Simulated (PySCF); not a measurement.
**MP2/6-31G(d,p) (spherical functions) run of C4H6O (SMILES O[C@H]1[C@H]2C[C@@H]12)**

What is the vertical ionisation energy of C4H6O at MP2/6-31G** (spherical functions)? The job is set up through a Python script.

Program for the calculation: PySCF 2.14.0.

### 1 The molecule

C4H6O has 11 atoms, charge 0, and is taken as a singlet. SMILES: `O[C@H]1[C@H]2C[C@@H]12`. The shape is that of a GFN2-xTB optimisation. This is one conformer, not always the lowest.

Bond lengths: O1–C2 1.395 Å, C2–C3 1.490 Å, C3–C4 1.497 Å, C2–C5 1.499 Å, C3–C5 1.491 Å, C4–C5 1.498 Å, O1–H6 0.964 Å, C2–H7 1.092 Å, C3–H8 1.068 Å, C4–H9 1.082 Å, C4–H10 1.083 Å, C5–H11 1.069 Å. Some angles: O1–C2–C3 119.5°, O1–C2–C5 121.6°, C3–C2–C5 59.8°, C2–C3–C4 96.7°, C2–C3–C5 60.4°, C4–C3–C5 60.2°, C3–C4–C5 59.7°, C2–C5–C3 59.8°, C2–C5–C4 96.2°, C3–C5–C4 60.1°.

### 2 A single-point energy at MP2/6-31G(d,p) (spherical functions)

Input file input.xyz:

```xyz
11
C4H6O
O     -1.106130    -0.069830    -1.472100
C     -0.621170    -0.681520    -0.316540
C      0.825020    -0.566790     0.021320
C      0.854500     0.923760     0.154830
C     -0.186730     0.121380     0.872990
H     -1.989180     0.275670    -1.300030
H     -1.105220    -1.639700    -0.114720
H      1.573460    -1.309310     0.194470
H      0.557420     1.524270    -0.694230
H      1.651070     1.355730     0.747040
H     -0.453030     0.066320     1.906960
```

Input file calc.py:

```python
# O[C@H]1[C@H]2C[C@@H]12
from pyscf import gto, scf, mp

system = gto.Mole()
system.atom = 'input.xyz'
system.charge = 0
system.verbose = 3
system.basis = '6-31g**'
system.max_memory = 1860
system.build()

mf = scf.RHF(system)
mf.conv_tol = 1e-10
mf.kernel()
if not mf.converged:
    mf = mf.newton().run(mf.mo_coeff, mf.mo_occ)

pt = mp.MP2(mf, frozen=5).run()
e_final = pt.e_tot
print('E = %.10f Eh' % e_final)
```

Command:

```bash
$ OMP_NUM_THREADS=1 python calc.py
```

Output:

```text
converged SCF energy = -229.737422566604
E(RMP2) = -230.461922534899  E_corr = -0.724499968295708
E(SCS-RMP2) = -230.448263117013  E_corr = -0.710840550409276
E = -230.4619225349 Eh
```

It took 3.3 s on 1 thread of Arm Neoverse V1, shared host; peak memory 0.26 GiB.

### 3 The doublet cation at the same level

Input file input.py:

```python
from pyscf import gto, mp

molecule = gto.Mole()
molecule.atom = '''
O       -1.106130      -0.069830      -1.472100
C       -0.621170      -0.681520      -0.316540
C        0.825020      -0.566790       0.021320
C        0.854500       0.923760       0.154830
C       -0.186730       0.121380       0.872990
H       -1.989180       0.275670      -1.300030
H       -1.105220      -1.639700      -0.114720
H        1.573460      -1.309310       0.194470
H        0.557420       1.524270      -0.694230
H        1.651070       1.355730       0.747040
H       -0.453030       0.066320       1.906960
'''
molecule.spin = 1
molecule.verbose = 3
molecule.basis = '6-31g**'
molecule.max_memory = 1860
molecule.charge = 1
molecule.build()

hf = molecule.UHF()
hf.conv_tol = 1e-10
hf.kernel()
if not hf.converged:
    hf = hf.newton().run(hf.mo_coeff, hf.mo_occ)

pt = mp.MP2(hf, frozen=5).run()
etot = pt.e_tot
print('Final energy', etot)
```

Command:

```bash
$ OMP_NUM_THREADS=1 python input.py
```

Output:

```text
converged SCF energy = -229.42246570118  <S^2> = 0.78715622  2S+1 = 2.0368173
E(UMP2) = -230.10717779112  E_corr = -0.684712089940085
E(SCS-UMP2) = -230.094701286503  E_corr = -0.672235585322805
Final energy -230.1071777911203
```

It took 6.3 s on 1 thread of Arm Neoverse V1, shared host; peak memory 0.28 GiB.

### 4 Outcome

At MP2/6-31G** (spherical functions), 5 core orbitals frozen:

```
                                                                  quantity          value
                                               singlet C4H6O: total energy  -230.46192 Eh
                       singlet C4H6O: dipole moment (Hartree–Fock density)         2.01 D
                        singlet C4H6O: HOMO energy (Hartree–Fock orbitals)      -10.09 eV
                        singlet C4H6O: LUMO energy (Hartree–Fock orbitals)        6.48 eV
                      singlet C4H6O: HOMO–LUMO gap (Hartree–Fock orbitals)       16.58 eV
                singlet C4H6O: correlation energy (5 core orbitals frozen)     -724.5 mEh
                                              doublet cation: total energy  -230.10718 Eh
doublet cation: HOMO energy (Hartree–Fock orbitals) (highest over α and β)      -18.02 eV
 doublet cation: LUMO energy (Hartree–Fock orbitals) (lowest over α and β)       -7.08 eV
               doublet cation: correlation energy (5 core orbitals frozen)     -684.7 mEh
                         doublet cation: ⟨S²⟩ of the reference determinant          0.787
                        vertical ionisation energy (to the doublet cation)       9.653 eV
```

The vertical ionisation energy comes to 9.65 eV (931 kJ/mol). Mulliken charges (doublet cation) of the mean-field density run from -0.59 on O1 to +0.39 on H6; they depend strongly on the basis.
